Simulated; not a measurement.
`CC1(C)C=C1` + H₂O → `CC1(O)C=C1` + CH₄ at 400 K and 1 bar (formal hydrolysis of a C–C bond).

Isolated molecules relaxed with PBE0-D4/def2-TZVP; ΔE leaves out vibrations. CCSD(T)/CBS adds triple-zeta CCSD(T) − MP2 to the extrapolated MP2 energy (def2 sets, frozen cores). This one scheme is used for every species. One conformer a species, not always the lowest.

```json
{"species": "`CC1(C)C=C1`", "CCSD(T)/CBS energy (Eh)": "-194.98772", "H − E (kJ/mol)": "323.4", "S (J/(mol·K))": "337.2"}
{"species": "H₂O", "CCSD(T)/CBS energy (Eh)": "-76.37941", "H − E (kJ/mol)": "69.8", "S (J/(mol·K))": "198.6"}
{"species": "`CC1(O)C=C1`", "CCSD(T)/CBS energy (Eh)": "-230.89931", "H − E (kJ/mol)": "260.9", "S (J/(mol·K))": "333.0"}
{"species": "CH₄", "CCSD(T)/CBS energy (Eh)": "-40.46206", "H − E (kJ/mol)": "131.3", "S (J/(mol·K))": "197.2"}
```

H − E and S are ideal-gas, rigid-rotor, harmonic terms from PBE0-D4/def2-TZVP, for one conformer and one mirror image of each species. 1 Eh = 2625.50 kJ/mol, R = 8.31446 J/(mol·K).

By hand: ΔE, ΔH, ΔS and ΔG.

ΔE = (-230.89931) + (-40.46206) − (-194.98772) − (-76.37941) = 0.00576 Eh = 15.1 kJ/mol. Δ(H − E) = 260.9 + 131.3 − 323.4 − 69.8 = -1.0, so ΔH = 14.1 kJ/mol. ΔS = 333.0 + 197.2 − 337.2 − 198.6 = -5.6 J/(mol·K). ΔG = 14.1 − 400 × (-5.6)/1000 = 16.3 kJ/mol.

By hand: the equilibrium constant, and the temperature at which ΔG would vanish if ΔH and ΔS stayed fixed.

log₁₀ K = −ΔG/(RT ln 10) = -2.1. ΔH and −TΔS have one sign here, so there is no such temperature. One of them is within its doubt of zero, so this could turn.

The number of gas molecules stays the same, so ΔS is small and ΔH decides. A doubt of 5 kJ/mol in ΔE shifts log₁₀ K by 0.7 here. Other conformers and mirror images would add mixing entropy, several J/(mol·K) or more a flexible species. These are equilibria of isolated gas molecules and say nothing of rates. Largest T1 diagnostic: 0.011 (customary marks: 0.02 for closed shells, 0.045 for open ones).

Wall-clock times of runs on species here (3 to 13 atoms): PBE0-D4/def2-TZVP relaxation (4 runs), 0.8 to 14 s each; PBE0-D4/def2-TZVP vibrational analysis (4 runs), 0.8 s to 1.8 min each. They ran on 2 to 4 threads of Arm Neoverse V2 or Intel Xeon Platinum 8581C (where recorded). Some hosts were shared, so the times are rough. The program was a development build.
